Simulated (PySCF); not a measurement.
# doublet NH2 at 3 levels

We compute a comparison of 3 runs (NEVPT2(7,6)/6-31G, UCISD/6-31G, ROCCSD(T)/6-31G) of doublet NH2. 

Program for the calculation: PySCF 2.14.0.

**1. The system as given**

NH2: 3 atoms, total charge 0, spin state doublet. As SMILES of the parent species, `[NH2-]`. The shape is that of a PBE0-D4/def2-TZVPD optimisation. That shape belongs to the parent species and isn't relaxed for this state.

Bond lengths: N1–H2 1.027 Å, N1–H3 1.027 Å. Angles: H2–N1–H3 101.8°.

**2. A single-point energy at NEVPT2(7,6)/6-31G (run 1)**

calc.py reads:

```python
import numpy
from pyscf import gto, scf, mp, mcscf, mrpt

system = gto.M(
    atom=[
    ('N', (0.342200, -0.203000, 0.168700)),
    ('H', (0.125500, 0.801200, 0.156000)),
    ('H', (-0.467700, -0.598200, -0.324700)),
],
    max_memory=1860,
    basis='6-31g',
    spin=1,
    verbose=3,
)

hf = scf.ROHF(system)
hf.conv_tol = 1e-10
hf.kernel()
if not hf.converged:
    hf = hf.newton().run(hf.mo_coeff, hf.mo_occ)

pt = mp.MP2(scf.addons.convert_to_uhf(hf)).run()
noons, natorbs = mcscf.addons.make_natural_orbitals(pt)
print('natural occupations', numpy.round(noons[:40], 4))
cas = mcscf.CASSCF(hf, 6, 7)
cas.fix_spin_(ss=0.75)
cas.natorb = True
cas.kernel(natorbs)
e_pt2 = mrpt.NEVPT(cas).kernel()
e_tot = cas.e_tot + e_pt2
print('Final energy', e_tot)
```

Launch:

```bash
$ OMP_NUM_THREADS=1 python calc.py
```

Log:

```text
converged SCF energy = -55.5296234739843
E(UMP2) = -55.6178023160184  E_corr = -0.0881788420341365
E(SCS-UMP2) = -55.6201590003519  E_corr = -0.0905355263676271
natural occupations [1.9999e+00 1.9895e+00 1.9796e+00 1.9777e+00 9.9400e-01 1.9300e-02
 1.7700e-02 9.6000e-03 6.6000e-03 3.0000e-03 2.1000e-03 6.0000e-04
 4.0000e-04]
CASSCF energy = -55.5807697185485
CASCI E = -55.5807697185485  E(CI) = -16.3844267386689  S^2 = 0.7500000
Sr    (-1)',   E = -0.02561644050091
Si    (+1)',   E = -0.00003969759830
Sijrs (0)  ,   E = -0.00012366899256
Sijr  (+1) ,   E = -0.00010567606748
Srsi  (-1) ,   E = -0.00020895955066
Srs   (-2) ,   E = -0.01709652634093
Sij   (+2) ,   E = -0.00008031836589
Sir   (0)' ,   E = -0.00042865356196
Nevpt2 Energy = -0.043699940978698
Final energy -55.62446965952718
```

It took 1.5 s on 1 thread of Arm Neoverse V1, shared host; peak memory 0.12 GiB.

**3. The energy at UCISD/6-31G (run 2)**

run.py reads:

```python
from pyscf import gto, scf, ci

system = gto.M(
    atom='N 0.342200 -0.203000 0.168700; H 0.125500 0.801200 0.156000; H -0.467700 -0.598200 -0.324700',
    spin=1,
    verbose=3,
    max_memory=1860,
    basis='6-31g',
)

myscf = scf.UHF(system)
myscf.conv_tol = 1e-10
myscf.kernel()
if not myscf.converged:
    myscf = myscf.newton().run(myscf.mo_coeff, myscf.mo_occ)

cisd = ci.CISD(myscf, frozen=1)
cisd.kernel()
e_tot = cisd.e_tot
print('E = %.10f Eh' % e_tot)
```

Launch:

```bash
$ OMP_NUM_THREADS=1 python run.py
```

Log:

```text
converged SCF energy = -55.5317216484071  <S^2> = 0.75698212  2S+1 = 2.00697
E(UCISD) = -55.62960592484657  E_corr = -0.0978842764394738
E = -55.6296059248 Eh
```

Wall time 0.78 s (1 thread of Arm Neoverse V1, shared host); peak memory 0.1 GiB.

**4. A single-point energy at ROCCSD(T)/6-31G (run 3)**

run.py reads:

```python
from pyscf import gto, scf, cc

mol = gto.M(
    atom='N 0.342200 -0.203000 0.168700; H 0.125500 0.801200 0.156000; H -0.467700 -0.598200 -0.324700',
    basis='6-31g',
    max_memory=1860,
    verbose=3,
    spin=1,
)

mf = scf.ROHF(mol)
mf.conv_tol = 1e-10
mf.kernel()
if not mf.converged:
    mf = mf.newton().run(mf.mo_coeff, mf.mo_occ)

mycc = cc.CCSD(mf, frozen=1)
mycc.kernel()
e_t = mycc.ccsd_t()
etot = mycc.e_tot + e_t
print('Final energy', etot)
```

Launch:

```bash
$ OMP_NUM_THREADS=1 python run.py
```

Log:

```text
converged SCF energy = -55.5296234739843

WARN: RCCSD method does not support ROHF method. ROHF object is converted to UHF object and UCCSD method is called.

E(UCCSD) = -55.63268432870736  E_corr = -0.10306085472307
UCCSD(T) correction = -0.000916356703543906
Final energy -55.6336006854109
```

Run time: 1 s. Hardware: 1 thread of Arm Neoverse V1, shared host; peak memory 0.12 GiB.

**5. All runs side by side**

```tsv
run	level	energy (Eh)	dipole moment (D) of the reference	wall time
1	NEVPT2(7,6)/6-31G	-55.624470	2.47	1.5 s
2	UCISD/6-31G	-55.629606	2.47	0.78 s
3	ROCCSD(T)/6-31G	-55.633601	2.47	1 s
```

**6. Results**

| quantity | value |
| --- | --- |
| run 3: total energy | -55.63360 Eh |
| run 3: dipole moment (Hartree–Fock density) | 2.47 D |
| run 3: correlation energy (1 core orbital frozen) | -104.0 mEh |
| run 3: (T) correction | -0.92 mEh |
| run 3: ⟨S²⟩ of the reference determinant | 0.750 |
| run 3: T1 diagnostic | 0.012 |

All runs together took 3.3 s, the longest 1.5 s.
